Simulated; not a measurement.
# Nudged elastic band run: CH5OSi, charge -1

input.yaml

```yaml
crystal:
  periodic: [false, false, false]
  atoms:
    - { symbol: C, position_ang: [-0.557439, 0.785934, -0.492593] }
    - { symbol: Si, position_ang: [0.98045, -0.425858, -0.177078] }
    - { symbol: O, position_ang: [0.187637, -1.591196, 0.939861] }
    - { symbol: H, position_ang: [-1.268534, 0.374328, -1.246774] }
    - { symbol: H, position_ang: [-0.206898, 1.770082, -0.885251] }
    - { symbol: H, position_ang: [-1.144818, 0.98509, 0.435406] }
    - { symbol: H, position_ang: [1.614884, 0.54751, 0.899126] }
    - { symbol: H, position_ang: [0.394728, -2.44588, 0.527305] }
total_charge: -1
basis:
  gaussian: { orbitals: def2-SVP }
hamiltonian:
  xc: pbe
neb:
  order_check: false
  images: 7
  f_tol: 0.05
  max_iterations: 60
  initial_path: linear
  final_atoms:
    - { symbol: C, position_ang: [-0.58862808, 0.6559793, -0.43416376] }
    - { symbol: Si, position_ang: [0.4837485, -0.67547261, 0.48831864] }
    - { symbol: O, position_ang: [-0.2478494, -1.56031447, 1.58892359] }
    - { symbol: H, position_ang: [-1.43996515, 0.1804777, -0.97095816] }
    - { symbol: H, position_ang: [0.00901787, 1.22802064, -1.18121535] }
    - { symbol: H, position_ang: [-1.02349038, 1.38566022, 0.28520536] }
    - { symbol: H, position_ang: [1.68782374, 0.20501061, 0.95394716] }
    - { symbol: H, position_ang: [1.1193529, -1.41935139, -0.73005547] }
```

Command:

```bash
$ dft run input.yaml --threads 1 --pin off --max-ram 2048MiB --backend cpu --events-out ev --progress --plain --runs-dir out
```

Output, in part (warnings, iteration lines, the closing report on the highest movable image, with atoms numbered from 0; the dipole of an ion depends on the origin):

```
NEB end point (image 0): max|allowed force component| = 1.841e-2 eV/Å (the criterion of neb.relax_end_points is 1.000e-2)
NEB end point (image 8): max|allowed force component| = 2.265e-3 eV/Å (the criterion of neb.relax_end_points is 1.000e-2)
NEB iter   1: max|band force component| = 4.483e0 eV/Å  barrier→ = 1.8892 eV  barrier← = 2.7386 eV  Δτ_max = 0.1645 Å  (230 SCF iters)
NEB iter   2: max|band force component| = 1.863e0 eV/Å  barrier→ = 1.5376 eV  barrier← = 2.3870 eV  Δτ_max = 0.1050 Å  (216 SCF iters)
NEB iter   3: max|band force component| = 2.468e0 eV/Å  barrier→ = 1.4323 eV  barrier← = 2.2817 eV  Δτ_max = 0.0428 Å  (196 SCF iters)
NEB iter   4: max|band force component| = 1.141e0 eV/Å  barrier→ = 1.4803 eV  barrier← = 2.3297 eV  CI = image 3  Δτ_max = 0.0535 Å  (200 SCF iters)
NEB iter   5: max|band force component| = 6.206e-1 eV/Å  barrier→ = 1.5916 eV  barrier← = 2.4410 eV  CI = image 3  Δτ_max = 0.0667 Å  (199 SCF iters)
NEB iter   6: max|band force component| = 2.668e-1 eV/Å  barrier→ = 1.6365 eV  barrier← = 2.4859 eV  CI = image 3  Δτ_max = 0.0115 Å  (198 SCF iters)
NEB iter   7: max|band force component| = 9.743e-2 eV/Å  barrier→ = 1.6337 eV  barrier← = 2.4831 eV  CI = image 3  Δτ_max = 0.0088 Å  (181 SCF iters)
NEB iter   8: max|band force component| = 1.896e-2 eV/Å  barrier→ = 1.6330 eV  barrier← = 2.4824 eV  CI = image 3  Δτ_max = 0.0000 Å  (367 SCF iters)
Total energy: -11029.06142109 eV, -405.3105314587 hartree
Atom 0 at    -0.564862     0.752905    -0.516740 Å, force     0.000286     0.005121    -0.005373 eV/Å
Atom 1 at     0.699224    -0.538030     0.222984 Å, force    -0.000343     0.006108    -0.009816 eV/Å
Atom 2 at    -0.048779    -1.687271     1.223220 Å, force    -0.010241    -0.003845     0.003052 eV/Å
Atom 3 at    -1.292789     0.262616    -1.199984 Å, force    -0.000080     0.001062     0.001274 eV/Å
Atom 4 at    -0.057671     1.569557    -1.080456 Å, force    -0.002113     0.001115     0.003884 eV/Å
Atom 5 at    -1.157806     1.222230     0.306623 Å, force     0.004194    -0.008752     0.001939 eV/Å
Atom 6 at     1.626765     0.494554     0.970156 Å, force     0.002656    -0.000660    -0.002419 eV/Å
Atom 7 at     0.795928    -2.076551     0.074199 Å, force     0.005641    -0.000149     0.007460 eV/Å
Dipole moment:    -0.263601     0.388348    -0.290356 e Å
```

It converged. Another band between the same ends (7 images) ends at a top of the same energy, where a vibrational analysis finds 1 clearly imaginary mode. The orbitals stay closed-shell, which can raise the energy where a bond breaks towards radicals; this wasn't checked here. Limits of this set-up: an anion without diffuse functions.

Final band (atoms are numbered from 1 in the order of the input):

```json
{"image": "0", "path coordinate (Å)": "0.00", "energy (kcal/mol)": "0.0", "O3–H8 (Å)": "0.97", "Si2–H8 (Å)": "2.22"}
{"image": "1", "path coordinate (Å)": "0.42", "energy (kcal/mol)": "0.9", "O3–H8 (Å)": "0.97", "Si2–H8 (Å)": "2.11"}
{"image": "2", "path coordinate (Å)": "0.84", "energy (kcal/mol)": "13.8", "O3–H8 (Å)": "1.05", "Si2–H8 (Å)": "1.75"}
{"image": "3", "path coordinate (Å)": "1.26", "energy (kcal/mol)": "37.7", "O3–H8 (Å)": "1.48", "Si2–H8 (Å)": "1.55"}
{"image": "4", "path coordinate (Å)": "1.59", "energy (kcal/mol)": "22.3", "O3–H8 (Å)": "1.85", "Si2–H8 (Å)": "1.52"}
{"image": "5", "path coordinate (Å)": "1.93", "energy (kcal/mol)": "-2.8", "O3–H8 (Å)": "2.22", "Si2–H8 (Å)": "1.54"}
{"image": "6", "path coordinate (Å)": "2.27", "energy (kcal/mol)": "-16.0", "O3–H8 (Å)": "2.53", "Si2–H8 (Å)": "1.55"}
{"image": "7", "path coordinate (Å)": "2.61", "energy (kcal/mol)": "-19.3", "O3–H8 (Å)": "2.68", "Si2–H8 (Å)": "1.56"}
{"image": "8", "path coordinate (Å)": "2.94", "energy (kcal/mol)": "-19.6", "O3–H8 (Å)": "2.70", "Si2–H8 (Å)": "1.56"}
```

Time of the run: 2.2 min on 1 thread of AMD EPYC (Zen 3), on a shared host, peak memory 0.13 GiB.
